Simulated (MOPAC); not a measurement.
# C5H10O (3-methyl-2-butanone): PM6-DH+

What is the vertical ionisation energy of C5H10O (3-methyl-2-butanone) at PM6-DH+? 

The calculation is run with MOPAC 23.2.5.

5 further runs of the same task are left out: 5 set aside as unsound or not needed.

### Step 1. The structure to begin with

C5H10O: 16 atoms, total charge 0, spin state singlet. As SMILES, `CC(=O)C(C)C`. Geometry: optimised at PM6-DH+. This is one conformer, not always the lowest.

Bond lengths: C1–C2 1.502 Å, C2–O3 1.211 Å, C2–C4 1.535 Å, C4–C5 1.529 Å, C4–C6 1.528 Å, C1–H7 1.098 Å, C1–H8 1.096 Å, C1–H9 1.100 Å, C4–H10 1.124 Å, C5–H11 1.097 Å, C5–H12 1.096 Å, C5–H13 1.097 Å, C6–H14 1.096 Å, C6–H15 1.097 Å, C6–H16 1.097 Å. Some angles: C1–C2–O3 121.6°, C1–C2–C4 118.2°, O3–C2–C4 120.2°, C2–C4–C5 109.8°, C2–C4–C6 110.8°, C5–C4–C6 112.3°, C2–C1–H7 111.0°, C2–C1–H8 112.5°, C2–C1–H9 111.0°, C2–C4–H10 106.9°.

### Step 2. The harmonic vibrations at PM6-DH+

Input file input.mop:

```
FORCE THERMO(298,398,100) PM6-DH+ THREADS=1 AUX(PRECISION=6)
PM6-DH+ frequencies

C     -0.595803 1    -1.275054 1     1.249448 1
C      0.624447 1    -0.442858 1     0.977434 1
O      1.606924 1    -0.507563 1     1.682765 1
C      0.600381 1     0.506746 1    -0.227809 1
C      0.578067 1    -0.301626 1    -1.525146 1
C     -0.575579 1     1.477107 1    -0.130222 1
H     -1.399021 1    -0.664695 1     1.683890 1
H     -0.994942 1    -1.743240 1     0.342287 1
H     -0.373807 1    -2.074574 1     1.971794 1
H      1.554481 1     1.099223 1    -0.195573 1
H      1.416417 1    -1.007958 1    -1.572539 1
H     -0.349438 1    -0.873099 1    -1.642336 1
H      0.662364 1     0.359047 1    -2.397041 1
H     -1.541955 1     0.966800 1    -0.210633 1
H     -0.535681 1     2.219253 1    -0.937522 1
H     -0.563803 1     2.029456 1     0.817127 1
```

Started as:

```console
mopac input.mop
```

input.out:

```text
MOPAC v23.2.5
PM6-DH+ CALCULATION RESULTS
[...]
           Empirical Formula: C5 H10 O  =    16 atoms
      MOLECULAR POINT GROUP   :   C1
[...]
 DIPOLE           X         Y         Z       TOTAL
 POINT-CHG.    -1.674    -3.138    -0.012     3.557
 HYBRID        -0.154     0.024    -0.008     0.156
 SUM           -1.828    -3.114    -0.020     3.611
          GRADIENT NORM =   0.00550
[...]
          ZERO POINT ENERGY      80.503 KCAL/MOL
[...]
 FREQUENCY            38.27         C  1 -- C  2         +10.5% (999.0%)      0.0%
[...]
 FREQUENCY            80.08         C  1 -- H  7         +31.0% (641.6%)      1.2%
[...]
 FREQUENCY          2704.38         C  6 -- H 14         +25.6% ( 51.6%)     99.6%
[...]
 FREQUENCY          2786.92         C  5 -- H 13         +21.5% ( 44.6%)     96.1%
[...]
 FREQUENCY          2787.95         C  1 -- H  8         +21.7% ( 44.8%)     96.0%
[...]
 FREQUENCY          2790.20         C  6 -- H 15         +15.7% ( 38.1%)     95.8%
[...]
   TEMP. (K)   PARTITION FUNCTION   H.O.F.    ENTHALPY  HEAT CAPACITY ENTROPY
                                   KCAL/MOL   CAL/MOLE    CAL/K/MOL  CAL/K/MOL
 298.00  VIB.     0.2333D+03                  3345.6769    21.7041    22.0623
         ROT.     0.1592D+06                   888.2803     2.9808    26.7828
         INT.     0.3714D+08                  4233.9572    24.6849    48.8451
         TRA.     0.7728D+27                  1480.4672     4.9680    39.2708
         TOT.                      -63.645    5714.4243    29.6530    88.1159
 298.00  VIB.     0.2333D+03                  3345.6769    21.7041    22.0623
         ROT.     0.1592D+06                   888.2803     2.9808    26.7828
[...]
           FORCE CONSTANT IN CARTESIAN COORDINATES (Millidynes/A)
    ATOM   CHEMICAL       X               Y               Z
   NUMBER   SYMBOL  FORCE CONSTANT  FORCE CONSTANT  FORCE CONSTANT
      1       C        7.271929        6.618086        5.989023
      2       C        9.927838       12.592760        3.345091
      3       O        4.500768       10.007442        0.321470
      4       C        6.862165        7.532610        7.473576
      5       C        6.360706        6.494973        6.910180
      6       C        6.412223        6.557198        6.831894
      7       H        1.139426        0.696935        3.409795
      8       H        1.235940        2.016202        2.047427
      9       H        1.204782        3.437691        0.697201
     10       H        3.910638        0.905059        0.811456
[...]
 * JOB ENDED NORMALLY *
[...]
```

Run time: 0.43 s. Hardware: 1 thread of Arm Neoverse N1, shared host.

### Step 3. The doublet cation: a single-point energy at PM6-DH+

Input file job.mop:

```
PM6-DH+ 1SCF DOUBLET DISP UHF CHARGE=1 THREADS=1 AUX(PRECISION=6)
C5H10O, PM6-DH+

C     -0.595803 1    -1.275054 1     1.249448 1
C      0.624447 1    -0.442858 1     0.977434 1
O      1.606924 1    -0.507563 1     1.682765 1
C      0.600381 1     0.506746 1    -0.227809 1
C      0.578067 1    -0.301626 1    -1.525146 1
C     -0.575579 1     1.477107 1    -0.130222 1
H     -1.399021 1    -0.664695 1     1.683890 1
H     -0.994942 1    -1.743240 1     0.342287 1
H     -0.373807 1    -2.074574 1     1.971794 1
H      1.554481 1     1.099223 1    -0.195573 1
H      1.416417 1    -1.007958 1    -1.572539 1
H     -0.349438 1    -0.873099 1    -1.642336 1
H      0.662364 1     0.359047 1    -2.397041 1
H     -1.541955 1     0.966800 1    -0.210633 1
H     -0.535681 1     2.219253 1    -0.937522 1
H     -0.563803 1     2.029456 1     0.817127 1
```

Started as:

```console
mopac job.mop
```

job.out:

```text
MOPAC v23.2.5
PM6-DH+ CALCULATION RESULTS
[...]
           Empirical Formula: C5 H10 O  =    16 atoms
      MOLECULAR POINT GROUP   :   C1
[...]
     SCF FIELD WAS ACHIEVED
[...]
                              SUM =        151.36940 KCAL/MOL = FINAL HEAT OF FORMATION
          TOTAL ENERGY            =      -1031.22290 EV
          ELECTRONIC ENERGY       =      -4341.58107 EV
          CORE-CORE REPULSION     =       3310.35817 EV
          COSMO AREA              =        135.10 SQUARE ANGSTROMS
          COSMO VOLUME            =        128.16 CUBIC ANGSTROMS
          IONIZATION POTENTIAL    =         16.949066 EV
          ALPHA SOMO LUMO (EV)    =        -16.949 -6.268
          BETA  SOMO LUMO (EV)    =        -17.029 -8.714
          NO. OF ALPHA ELECTRONS  =         18
          NO. OF BETA  ELECTRONS  =         17
          MOLECULAR WEIGHT        =         86.1334         POINT GROUP:  C1
[...]
                             CARTESIAN COORDINATES
   1    C       -0.595803000    -1.275054000     1.249448000
   2    C        0.624447000    -0.442858000     0.977434000
   3    O        1.606924000    -0.507563000     1.682765000
   4    C        0.600381000     0.506746000    -0.227809000
   5    C        0.578067000    -0.301626000    -1.525146000
   6    C       -0.575579000     1.477107000    -0.130222000
   7    H       -1.399021000    -0.664695000     1.683890000
   8    H       -0.994942000    -1.743240000     0.342287000
   9    H       -0.373807000    -2.074574000     1.971794000
  10    H        1.554481000     1.099223000    -0.195573000
  11    H        1.416417000    -1.007958000    -1.572539000
  12    H       -0.349438000    -0.873099000    -1.642336000
  13    H        0.662364000     0.359047000    -2.397041000
[...]
              NET ATOMIC CHARGES AND DIPOLE CONTRIBUTIONS
  ATOM NO.   TYPE          CHARGE      No. of ELECS.   s-Pop       p-Pop
    1          C          -0.499005        4.4990     1.10169     3.39732
    2          C           0.348603        3.6514     1.18340     2.46799
    3          O           0.121372        5.8786     1.87872     3.99991
    4          C          -0.019975        4.0200     1.11178     2.90819
    5          C          -0.492190        4.4922     1.09074     3.40145
    6          C          -0.491952        4.4920     1.09034     3.40161
    7          H           0.239375        0.7606     0.76062
    8          H           0.235513        0.7645     0.76449
    9          H           0.223897        0.7761     0.77610
   10          H           0.179511        0.8205     0.82049
   11          H           0.181488        0.8185     0.81851
   12          H           0.182682        0.8173     0.81732
[...]
 DIPOLE           X         Y         Z       TOTAL
 POINT-CHG.    -0.974    -0.764     0.511     1.340
 HYBRID         0.393    -0.188     0.499     0.663
 SUM           -0.581    -0.952     1.010     1.505
[...]
                    (S**2)  =    0.789395
[...]
 * JOB ENDED NORMALLY *
[...]
```

Wall time 0.04 s (1 thread of Arm Neoverse N1, shared host).

### Step 4. Summary of results

At PM6-DH+:

```
                                          quantity           value
                 run 2, PM6-DH+: heat of formation  -63.6 kcal/mol
        run 2, PM6-DH+: lowest harmonic wavenumber         38 cm⁻¹
       run 2, PM6-DH+: highest harmonic wavenumber       2790 cm⁻¹
                 run 2, PM6-DH+: zero-point energy    336.8 kJ/mol
                      doublet cation: total energy    -37.89674 Eh
        doublet cation: HOMO energy (over α and β)       -16.95 eV
        doublet cation: LUMO energy (over α and β)        -8.71 eV
                 doublet cation: dispersion energy    -4.49 kJ/mol
                 doublet cation: heat of formation  151.4 kcal/mol
                              doublet cation: ⟨S²⟩           0.789
vertical ionisation energy (to the doublet cation)        9.324 eV
```

What this shows: The vertical ionisation energy comes to 9.32 eV (215 kcal/mol). All 42 modes (run 2, PM6-DH+) are real, so the shape is a minimum at this level.
